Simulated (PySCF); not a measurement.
**XPS shifts beside NMR shieldings**

Compound: 2-fluoro-1-methylenecyclopropane, C4H5F.
Atom-mapped SMILES: `[CH2:1]=[C:2]1[CH2:3][C@@H:4]1[F:5]`

Binding energies: delta-SCF UKS SCAN, pcX-2 on the ionised atom, pcseg-1 elsewhere, spin-free X2C (PySCF). Shieldings: GIAO PBE0/pcSseg-1, non-relativistic, same geometry.

```csv
atom,C 1s (eV)
C1,290.64
C2,290.90
C3,291.08
C4,293.11
```

Question: What are the absolute isotropic shieldings of these atoms?

Answer: 
```csv
atom,environment,C 1s (eV),isotropic shielding (ppm)
C1,terminal =CH2 carbon,290.64,65.8
C2,fully substituted alkene carbon,290.90,44.5
C3,allylic carbon,291.08,170.2
C4,sp3 C–F carbon,293.11,117.4
```

Question: Among the listed atoms, is the one with the highest binding energy also the least shielded?

Answer: No. The highest binding energy is at C4 (293.11 eV, shielding 117.4 ppm), the lowest shielding at C2 (44.5 ppm, 290.90 eV).

By binding energy: C1 < C2 < C3 < C4. By shielding: C2 < C1 < C4 < C3.

Isolated species at its PBE0-D3(BJ)/def2-SVP geometry, gas phase.

Timing: of two timed runs behind this (inputs of 10 atoms), the shorter took 6.6 s of wall time and the longer 28 s, on one thread (processor not recorded). Among them: PBE0/pcSseg-1 NMR shielding, 6.6 s.
